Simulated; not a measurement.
Program: an electronic-structure code.

Input:

```yaml
crystal:
  periodic: [false, false, false]
  atoms:
    - { symbol: F, position_ang: [-0.095859, -0.050654, -1.348095] }
    - { symbol: O, position_ang: [-0.926562, -0.58207, 0.693216] }
    - { symbol: C, position_ang: [0.010313, 0.005449, 0.145054] }
    - { symbol: O, position_ang: [1.012109, 0.627275, 0.509926] }
total_charge: -1
basis:
  gaussian: { orbitals: def2-SVP }
hamiltonian:
  xc: pbe
md:
  timestep: 8.0
  n_steps: 25
  ensemble: nve
  temperature: 1000.0
  initial_velocities: maxwell_boltzmann
  seed: 450181
  temperature_schedule: [{ n_steps: 10, end_temperature: 100.0 }]
```

Run as:

```bash
$ dft run input.yaml --threads 1 --pin off --max-ram 2048MiB --backend cpu --events-out ev --progress --plain --runs-dir out
```

Question: What does the program answer?

Answer: The input was rejected before any iteration.

```
Error: invalid value for `md.temperature_schedule`: only applies to ensemble: nvt_langevin, nvt_nose_hoover or npt_langevin, whose set-point it moves — drop it or switch ensemble
```

The PBE/def2-SVP dynamics run behind this (4 atoms in its input) lasted 0.02 s of wall time on one thread of Arm Neoverse V2. The host was shared, so the time is rough. The program was a development build.
